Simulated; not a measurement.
Reaction: NaCl (SMILES [Na][Cl]) → Na (doublet) + Cl (doublet) (the Cl-Na bond breaks)
Each species at its own B3LYP-D3(BJ)/def2-TZVP minimum.

Total energies in hartree. UHF or UKS for unpaired electrons; spin-orbit terms are left out. Correlated methods leave the cores frozen. No relativity. Where a partner has so few electrons that a lower coupled-cluster level is exact, that level stands in.

```tsv
species	HF/def2-TZVPP	CCSD(T)/def2-TZVPP	HF/def2-QZVPP	CCSD(T)/def2-QZVPP	CCSDT(Q)/def2-QZVPP
1: NaCl (SMILES [Na][Cl])	-621.43965	-621.66502	-621.45973	-621.70896	-621.70987
2: Na (doublet)	-161.85185	-161.85185	-161.85879	-161.85879	-161.85879
3: Cl (doublet)	-459.47685	-459.66464	-459.48954	-459.69535	-459.69632
```

### Question
Work out the bond dissociation energy (enthalpy at 298 K, B3LYP-D3(BJ) rigid-rotor harmonic-oscillator terms) in kcal/mol: take Hartree-Fock from def2-QZVPP, extrapolate the CCSD(T) correlation energy as X^-3 (X = 3, 4), and add CCSDT(Q) - CCSD(T) in def2-QZVPP. The further terms named in the bracket sum to +0.00024 hartree. 1 hartree = 627.51 kcal/mol.

### Answer

Species 1: correlation (64·(-0.24923) - 27·(-0.22537))/37 = -0.26664; step -0.00091; E1 = -621.45973 + (-0.26664) + (-0.00091) = -621.72728
Species 2: correlation (64·(0.00000) - 27·(0.00000))/37 = 0.00000; step +0.00000; E2 = -161.85879 + (0.00000) + (+0.00000) = -161.85879
Species 3: correlation (64·(-0.20581) - 27·(-0.18779))/37 = -0.21896; step -0.00097; E3 = -459.48954 + (-0.21896) + (-0.00097) = -459.70947
-1·E1 +1·E2 +1·E3 +0.00024 = 0.15926 hartree = 99.9 kcal/mol.
